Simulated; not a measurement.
Molecule: C₄H₃S, charge 0, multiplicity 2. SMILES: s1[c]ccc1
Structure (B3LYP-D3(BJ)/def2-TZVP minimum search):
```xyz
8

S     -0.0004     0.0646     1.2100
C     -0.0118     1.2441    -0.0151
C      0.0112    -1.1811     0.0014
C     -0.0076     0.7751    -1.2817
C      0.0060    -0.6593    -1.2588
H      0.0210    -2.2174     0.2977
H     -0.0134     1.3765    -2.1780
H      0.0116    -1.2659    -2.1536
```
Charge 0, spin multiplicity 2.

Wanted: atomisation energy, in kcal/mol. Conventions: dispersion terms only where a functional's name holds one; six Cartesian d functions in 6-31G* and its kin unless marked 5d; non-relativistic; open shells spin-unrestricted; spin-orbit terms left out; atomisation electronic, to ground-state atoms. First-principles rows: single points at B3LYP-D3(BJ) geometries.

| species | coefficient | E at B3LYP/6-31G*, Eh | E at wB97X-V/def2-TZVPD, Eh |
|---|---|---|---|
| [c]1cccs1 | -1 | -552.30592 | -552.27382 |
| C atom | +4 | -37.84628 | -37.84665 |
| H atom | +3 | -0.50027 | -0.50049 |
| S atom | +1 | -398.10499 | -398.04881 |

 1 Eh = 627.5095 kcal/mol.

Work the quantity out at each level.


- B3LYP/6-31G*: the sum of coefficient times E is 1.31500 Eh, or 825.17 kcal/mol. Result: 825.2 kcal/mol.
- wB97X-V/def2-TZVPD: the sum of coefficient times E is 1.33694 Eh, or 838.94 kcal/mol. Result: 838.9 kcal/mol.
